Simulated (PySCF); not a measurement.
Input for PySCF: R-BP86/6-31G* on AlH, a point of a bond scan (R = 1.828 Å).

```python
from pyscf import gto, scf, dft, mp
from pyscf.data.elements import chemcore

mol = gto.M(
    atom='''
    Al   -0.00000000   -0.00000000   -0.11871804
    H     0.00000000    0.00000000    1.70953984
    ''',
    basis='6-31g*',
    cart=True,
    charge=0, spin=0, verbose=3, max_memory=1800)
mf = dft.RKS(mol, xc='b88,p86')
mf.conv_tol = 1e-8
mf.max_cycle = 100
mf.kernel()
if not mf.converged:
    mf = mf.newton().run(mf.mo_coeff, mf.mo_occ)
```

The log:

```
converged SCF energy = -242.975170811005
```

Self-consistency was reached.

Cost: around 0.29 core-seconds (rough).
